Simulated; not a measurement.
OH, multiplicity 2 (the spin of the measured ground state), most abundant isotopes (1.0078 and 15.9949 u). Constants from fifth-degree fits in 1/R to seven points on the lowest solution found; no spin–orbit coupling, no relativity up to Kr; ω_e x_e and α_e move by some per cent with the fit.

Frozen-core correlation. CBS: X⁻³ extrapolation of the correlation energy, Hartree–Fock from the larger set.

The values were computed with an electronic-structure code (Gaussian basis) for Hartree–Fock, density functionals and correlated methods. Values without a source in brackets are computed.

```
level                                  r_e (Å)  ω_e (cm⁻¹)  ω_e x_e (cm⁻¹)  α_e (cm⁻¹)
-------------------------------------  -------  ----------  --------------  ----------
PBE/def2-TZVPP                          0.9834      3602.7            80.2       0.710
CCSD(T)/CBS(aug-cc-pVTZ, aug-cc-pVQZ)   0.9698      3748.6            85.4       0.722
```

Problem. Predict ω_e, ω_e x_e, B_e and the fall in zero-point energy on putting deuterium (2.014102 u) for H, at CCSD(T)/CBS(aug-cc-pVTZ, aug-cc-pVQZ).

Solution. 
The curve stays; ρ = √(μ_H/μ_D) = √(0.94809/1.78885) = 0.72801. ω_e scales with ρ: 2729 cm⁻¹; ω_e x_e and B_e with ρ²: 45.3 and 10.02 cm⁻¹. The zero-point energy falls by 500 cm⁻¹, by which D₀ of the deuteride is larger.

The program is a code for electronic structure.
